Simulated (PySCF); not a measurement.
One of the candidates below gave these computed data.

All candidates are C4H5NS.

- Polarisability: 69.3 au [B3LYP/def2-SVPD]
- UV, strongest line: among the 8 lowest singlet transitions: S2 at 5.68 eV (218 nm, f = 0.103) [TDDFT B3LYP/def2-SVPD]
- UV, first state: lowest singlet excitation: 5.44 eV (228 nm, f = 0.003) [TDDFT B3LYP/def2-SVPD]
- 1H NMR: chemical shifts (computed TMS as zero) by class: 8.30 (1 H), 7.02 (1 H), 2.80 (3 H) ppm [GIAO PBE0/pcSseg-1]
- Triplet: lowest triplet excitation (Tamm–Dancoff): 3.96 eV [TDA B3LYP/def2-SVPD]
- NMR, other nuclei: isotropic shieldings of nuclei other than C and H, by class: -78 (1 N), 106 (1 S) ppm [GIAO PBE0/pcSseg-1]
- Rotational structure: rotational constants A, B, C: 5.622, 3.204, 2.067 GHz [GFN2-xTB]
- 13C NMR: chemical shifts (computed TMS as zero) by class: 176.4 (1 C), 160.3 (1 C), 126.6 (1 C), 15.9 (1 C) ppm [GIAO PBE0/pcSseg-1]
- Dipole: 2.93 D [B3LYP/def2-SVPD]

Electronic properties: PySCF, gas phase, density fitting. Levels stand in brackets. Geometry: GFN2-xTB; no solvent, vibrations or thermal averaging. NMR classes are plain means over equivalent atoms (diastereotopic ones count apart unless rotation or inversion swaps them), as if these changed places fast.

Problem. Which candidate is it?
A. `Cc1nccs1`
B. `CS/C=C/C#N`
C. `Cc1cnsc1`
D. `C[C@@]1(C#N)CS1`
E. `Cc1ccns1`

Solution. E. It is `Cc1ccns1`. Numbering: `[CH3:1][c:2]1[cH:3][cH:4][n:5][s:6]1`. Its formula, C4H5NS, gives 3 degrees of unsaturation: 1 ring and 2 π bonds in the structure found (Kekulé form). 4 carbons fall into 4 classes; from least to most shielded: substituted aromatic carbon [C2] (176.4 ppm), aromatic CH next to a ring nitrogen [C4] (160.3 ppm), aromatic CH carbon [C3] (126.6 ppm), benzylic-type carbon [C1] (15.9 ppm). Hydrogen classes from least to most shielded: 1 H on an aromatic CH next to a ring nitrogen, C4 (8.30 ppm), 1 H on an aromatic CH carbon, C3 (7.02 ppm), 3 H on a benzylic-type carbon, C1 (2.80 ppm). The other shieldings belong to: -78 ppm, pyridine-type nitrogen [N5]; 106 ppm, ring sulfur [S6]. S1 is mainly HOMO−2→LUMO (weight 0.98); the largest Löwdin shares of the orbital it empties are 0.63 on the pyridine-type nitrogen, 0.10 on the aromatic CH next to a ring nitrogen, 0.10 on the ring sulfur and 0.05 on the substituted aromatic carbon, of the orbital it fills 0.23 on the ring sulfur, 0.22 on the substituted aromatic carbon, 0.20 on the pyridine-type nitrogen and 0.14 on the aromatic CH next to a ring nitrogen. The optimised geometry has point group Cs and is an asymmetric top.

The others, at the same levels:
- `Cc1cnsc1` fails: its computed 13C shifts are 161.6 (1 C), 153.2 (1 C), 138.0 (1 C), 14.3 (1 C) ppm, 1H shifts are 8.41 (1 H), 8.05 (1 H), 2.57 (3 H) ppm and rotational constant A is 7.543 GHz (against 5.622 GHz).
- `Cc1nccs1` fails: its computed 13C shifts are 171.4 (1 C), 144.1 (1 C), 129.0 (1 C), 22.1 (1 C) ppm, 1H shifts are 7.62 (1 H), 7.08 (1 H), 2.89 (3 H) ppm and rotational constant A is 5.316 GHz (against 5.622 GHz).
- `CS/C=C/C#N` fails: its computed 13C shifts are 161.3 (1 C), 121.6 (1 C), 94.4 (1 C), 18.3 (1 C) ppm, 1H shifts are 7.36 (1 H), 4.74 (1 H), 2.26 (3 H) ppm and rotational constant A is 10.362 GHz (against 5.622 GHz).
- `C[C@@]1(C#N)CS1` fails: its computed 13C shifts are 125.7 (1 C), 37.4 (1 C), 27.9 (1 C), 26.8 (1 C) ppm, 1H shifts are 2.90 (1 H), 2.52 (1 H), 1.83 (3 H) ppm and rotational constant A is 4.422 GHz (against 5.622 GHz).

Each candidate is one conformer, not necessarily the lowest. The conformers computed, where there is a choice (atom-mapped SMILES and torsion angles):
- `[CH3:1][S:2]/[CH:3]=[CH:4]/[C:5]#[N:6]`: C1–S2–C3–C4 0°

Time and hardware: 10 timed runs behind this (inputs of 11 atoms) needed 10 to 55 s of wall time each (median 24 s), on one thread of Arm Neoverse V2 (where recorded). Among them: PBE0/pcSseg-1 NMR shielding (5 runs), 10 to 45 s each; TDDFT B3LYP/def2-SVPD, 16 s; TDDFT PBE0/def2-SVPD (3 runs), 15 to 55 s each. The times give a sense of scale, and aren't a controlled comparison. Some hosts were shared, so the times are rough.
